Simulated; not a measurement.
Input for the program:
Input:
```yaml
crystal:
  periodic: [false, false, false]
  atoms:
    - {symbol: C, position_ang: [0.00000000, 0.00000000, 0.00000000]}
basis:
  gaussian:
    orbitals: aug-cc-pVDZ
hamiltonian:
  xc: blyp
```

Q: Estimate the number of basis functions that BLYP/aug-cc-pVDZ returns for this input.

A: 23

Q: With no spin set, this input runs the carbon atom as a closed-shell singlet, not in its triplet ground state. Give the total energy of this singlet at the level BLYP/aug-cc-pVDZ.

A: -37.7768 Eh
